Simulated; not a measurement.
## Molecular dynamics of CH$_{3}$, charge +1

input.yaml

```yaml
crystal:
  periodic: [false, false, false]
  atoms:
    - { symbol: C, position_ang: [5.0e-06, -1.5e-05, 0.0] }
    - { symbol: H, position_ang: [0.273045, 0.604209, 0.882978] }
    - { symbol: H, position_ang: [-1.003022, 0.102317, -0.450238] }
    - { symbol: H, position_ang: [0.729972, -0.706511, -0.432749] }
total_charge: 1
magnetization:
  spin_polarized: true
basis:
  gaussian: { orbitals: def2-SVP }
hamiltonian:
  xc: pbe0
  dispersion: d4
md:
  timestep: 0.5
  n_steps: 400
  ensemble: nve
  temperature: 1500.0
  initial_velocities: maxwell_boltzmann
  seed: 981222
  masses: [{ species: H, mass: 2.014 }]
```

Run as:

```bash
$ dft run input.yaml --threads 1 --pin off --max-ram 2048MiB --backend cpu --events-out ev --progress --plain --runs-dir out
```

It starts from a relaxed structure.

Output, in part (step lines, the closing report, with atoms numbered from 0; the dipole of an ion depends on the origin):

```
md step     0: t =     0.00 fs  T =  1500.0 K  F+E_penalty+E_count = -1071.81403614 eV  E_kin = 0.387780 eV  conserved = -1071.42625614 eV  (20 SCF iters)
md step     1: t =     0.50 fs  T =  1463.5 K  F+E_penalty+E_count = -1071.80453549 eV  E_kin = 0.378337 eV  conserved = -1071.42619855 eV  (22 SCF iters)
md step     2: t =     1.00 fs  T =  1359.1 K  F+E_penalty+E_count = -1071.77727737 eV  E_kin = 0.351357 eV  conserved = -1071.42592045 eV  (22 SCF iters)
md step     3: t =     1.50 fs  T =  1204.2 K  F+E_penalty+E_count = -1071.73677692 eV  E_kin = 0.311315 eV  conserved = -1071.42546192 eV  (22 SCF iters)
md step     4: t =     2.00 fs  T =  1026.4 K  F+E_penalty+E_count = -1071.69027154 eV  E_kin = 0.265342 eV  conserved = -1071.42492940 eV  (22 SCF iters)
md step     5: t =     2.50 fs  T =   857.1 K  F+E_penalty+E_count = -1071.64606045 eV  E_kin = 0.221588 eV  conserved = -1071.42447216 eV  (22 SCF iters)
md step     6: t =     3.00 fs  T =   723.4 K  F+E_penalty+E_count = -1071.61123297 eV  E_kin = 0.187007 eV  conserved = -1071.42422567 eV  (21 SCF iters)
md step     7: t =     3.50 fs  T =   639.7 K  F+E_penalty+E_count = -1071.58962589 eV  E_kin = 0.165376 eV  conserved = -1071.42424957 eV  (23 SCF iters)
[... lines left out ...]
md step   397: t =   198.50 fs  T =  1144.7 K  F+E_penalty+E_count = -1071.72120961 eV  E_kin = 0.295917 eV  conserved = -1071.42529291 eV  (22 SCF iters)
md step   398: t =   199.00 fs  T =  1301.5 K  F+E_penalty+E_count = -1071.76228215 eV  E_kin = 0.336475 eV  conserved = -1071.42580697 eV  (21 SCF iters)
md step   399: t =   199.50 fs  T =  1417.3 K  F+E_penalty+E_count = -1071.79254500 eV  E_kin = 0.366395 eV  conserved = -1071.42614951 eV  (21 SCF iters)
md step   400: t =   200.00 fs  T =  1470.2 K  F+E_penalty+E_count = -1071.80635276 eV  E_kin = 0.380088 eV  conserved = -1071.42626430 eV  (21 SCF iters)
Total energy: -1071.80636624 eV, -39.3881574630 hartree
Atom 0 at    -0.004464    -0.002909     0.001345 Å, force     0.686262     0.155212     0.215401 eV/Å
Atom 1 at     0.332458     0.721531     0.783778 Å, force    -0.187760    -0.340088    -0.277711 eV/Å
Atom 2 at    -0.969185     0.142108    -0.501936 Å, force    -0.233052    -0.027680    -0.061033 eV/Å
Atom 3 at     0.663374    -0.846365    -0.289871 Å, force    -0.265450     0.212557     0.123343 eV/Å
Dipole moment:     0.003720     0.000399     0.002261 e Å
```

The steps, from the saved trajectory:

| time (fs) | T (K) | potential energy less start (eV) | conserved less start (meV/atom) |
| --- | --- | --- | --- |
| 0 | 1500 | 0.000 | 0.00 |
| 6.5 | 556 | 0.245 | 0.20 |
| 13 | 1046 | 0.118 | 0.17 |
| 19.5 | 1063 | 0.113 | 0.14 |
| 26 | 408 | 0.284 | 0.35 |
| 32.5 | 1276 | 0.059 | 0.18 |
| 39 | 240 | 0.328 | 0.46 |
| 45.5 | 711 | 0.206 | 0.45 |
| 52 | 547 | 0.248 | 0.48 |
| 58.5 | 261 | 0.322 | 0.56 |
| 65 | 785 | 0.187 | 0.44 |
| 71.5 | 552 | 0.246 | 0.33 |
| 78 | 661 | 0.218 | 0.38 |
| 84.5 | 880 | 0.161 | 0.27 |
| 91 | 703 | 0.207 | 0.20 |
| 97.5 | 974 | 0.137 | 0.18 |
| 104 | 1105 | 0.102 | 0.06 |
| 110.5 | 812 | 0.178 | 0.09 |
| 117 | 1119 | 0.099 | 0.15 |
| 123.5 | 804 | 0.181 | 0.17 |
| 130 | 723 | 0.202 | 0.24 |
| 136.5 | 992 | 0.132 | 0.31 |
| 143 | 272 | 0.319 | 0.40 |
| 149.5 | 802 | 0.182 | 0.44 |
| 156 | 450 | 0.273 | 0.53 |
| 162.5 | 308 | 0.310 | 0.51 |
| 169 | 1020 | 0.126 | 0.41 |
| 175.5 | 108 | 0.362 | 0.47 |
| 182 | 1104 | 0.103 | 0.28 |
| 188.5 | 587 | 0.237 | 0.35 |
| 195 | 727 | 0.200 | 0.17 |

All steps were run. The conserved energy stayed within 0.6 meV per atom of its start (net change -0.002 meV per atom), so the integration is sound. Over the second half the temperature averaged 0.50 of the 1500 K drawn at the start: a run that starts near a minimum puts about half its kinetic energy into the potential. A run of 0.2 ps of so small a system gives no equilibrium averages.

The same pairs are bonded in the first frame and the last. Pairs count as bonded within 1.25 times the sum of covalent radii (0.12 Å more for H–H).

Last frame:

```xyz
4
Properties=species:S:1:pos:R:3
C -0.004 -0.003 0.001
H 0.333 0.722 0.784
H -0.969 0.142 -0.502
H 0.663 -0.846 -0.290
```

The run took 4.4 min on 1 thread of Arm Neoverse N1, on a shared host, peak memory 0.078 GiB.
